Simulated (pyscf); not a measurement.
Optimised with ωB97X-D3(BJ)/def2-SVP in PySCF. Correlated levels are frozen-core, on RHF or UHF. ΔMP2 is the change of the MP2 total energy from the triple- to the quadruple-zeta basis.

Problem. PBE/def2-TZVP puts the barrier of silylene (SiH₂) [singlet] + water (H₂O) → silanol (HO–SiH₃) (insertion; singlet surface; H–O broken, H–Si, O–Si formed) at -4.3 kcal/mol and the reaction energy at -75.1 kcal/mol, from the separated reactants. What do r²SCAN/def2-TZVP, PBE0-D3(BJ)/def2-TZVP, CCSD(T)/def2-TZVPP + ΔMP2(QZVPP) give on the same structures?

Solution. r²SCAN: ΔE‡ = -4.4 kcal/mol, ΔE = -82.0 kcal/mol; PBE0-D3(BJ): ΔE‡ = 0.0 kcal/mol, ΔE = -78.4 kcal/mol; CCSD(T): ΔE‡ = 7.2 kcal/mol, ΔE = -75.3 kcal/mol. PBE's barrier matches one of them and lies within 11.5 kcal/mol of the others. Its reaction energy matches one of them and lies within 6.9 kcal/mol of the others. On the reactant side the descent ends in an adduct with a O–Si contact, 19.8 kcal/mol under the separated species and 23.3 kcal/mol under the saddle at ωB97X-D3(BJ)/def2-TZVP. At PBE, r²SCAN the saddle lies under the separated reactants, which points to a path from their complex (located at ωB97X-D3(BJ) alone). What is counted as formed (O–Si) is already present as a longer contact in the reactant adduct; forming that adduct is a step of its own. At ωB97X-D3(BJ) the barrier from the zero used here is 3.5 kcal/mol. One saddle was located; it need not be the lowest between these sides. The CCSD(T) − MP2 part came from the unnamed code, without density fitting, on the same reference.
